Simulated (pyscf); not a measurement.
Thermochemistry of product channels of F–C•(F)–O–Si(F)(F)–F (SMILES F[C](F)O[Si](F)(F)F) on the doublet surface, in kcal/mol, from ωB97M-D3(BJ)/def2-TZVP energies (ideal gas, 1 atm, RRHO with modes under 100 cm⁻¹ raised to 100, one conformer, R ln 2 for chiral ones without a mode under 150 cm⁻¹). PySCF, gas phase, ωB97X-D3(BJ)/def2-SVP geometries.

```
products                                                      ΔE  ΔH(298 K)  ΔG(298 K)  ΔG(1200 K)
-----------------------------------------------------------  ---  ---------  ---------  ----------
O=C(F)–F (SMILES O=C(F)F) + F–Si•(F)–F (SMILES F[Si](F)F)    [?]      +31.4      +19.9       -12.2
O=C•–F (SMILES O=[C]F) + F–Si(F)(F)–F (SMILES F[Si](F)(F)F)  [?]       -9.5      -20.3       -51.3
```

Task: Some entries are withheld; supply them.

Result: 
- O=C(F)–F (SMILES O=C(F)F) + F–Si•(F)–F (SMILES F[Si](F)F), ΔE: +32.5
- O=C•–F (SMILES O=[C]F) + F–Si(F)(F)–F (SMILES F[Si](F)(F)F), ΔE: -7.5

The channel to O=C(F)–F + F–Si•(F)–F turns favourable between 298 and 1200 K (ΔG from +19.9 kcal/mol to -12.2 kcal/mol).

These are energies of the channels, which say nothing of barriers.
